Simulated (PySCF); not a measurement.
Isomers of C5H8 and their computed core-level spectra.

Computed, not measured: delta-SCF UKS SCAN, pcX-2 on the ionised atom, pcseg-1 elsewhere, spin-free X2C (PySCF 2.14.0). Geometries: GFN2-xTB; isolated species, one conformer each.

Line lists (1s up to Mg, 2p3/2 beyond; areas count atoms within a level, one atom standing for each set equivalent by bonding):
1. C 1s: 289.71 (area 1), 290.44 (area 1), 290.51 (area 2), 290.72 (area 1) eV
2. C 1s: 289.92 (area 1), 290.42 (area 1), 290.61 (area 2), 291.43 (area 1) eV
3. C 1s: 290.19 (area 1), 290.22 (area 1), 290.34 (area 1), 290.47 (area 1), 290.67 (area 1) eV
4. C 1s: 289.94 (area 1), 290.50 (area 1), 290.64 (area 1), 290.71 (area 1), 291.38 (area 1) eV

Structures:
A. `C=C=CCC`
B. `C#CCCC`
C. `C#CC(C)C`
D. `C=CC1CC1`

Question: Match each list to its structure.

Answer: 
- 1 = D: another candidate has the same counts of sites, so positions decide. C 1s: 289.71 terminal =CH2 carbon, 290.44 alkene CH carbon, 290.51 three-membered-ring carbon (×2), 290.72 allylic carbon.
- 2 = C: another candidate has the same counts of sites, so positions decide. C 1s: 289.92 terminal alkyne carbon, 290.42 alkyne carbon, 290.61 methyl carbon (×2), 291.43 propargylic carbon.
- 3 = A: another candidate has the same counts of sites, so positions decide. C 1s: 290.19 central carbon of cumulated double bonds, 290.22 outer carbon of cumulated double bonds, 290.34 outer carbon of cumulated double bonds, 290.47 methyl carbon, 290.67 chain CH2 carbon.
- 4 = B: another candidate has the same counts of sites, so positions decide. C 1s: 289.94 terminal alkyne carbon, 290.50 alkyne carbon, 290.64 methyl carbon, 290.71 chain CH2 carbon, 291.38 propargylic carbon.

3 of these hole states are spin-contaminated (⟨S²⟩ up to 0.87, against 0.75; counted from 0.85) and less certain.

Cost: 4 timed runs behind this (inputs of 13 atoms) took 25 to 35 s of wall time each, on one thread (processor not recorded).
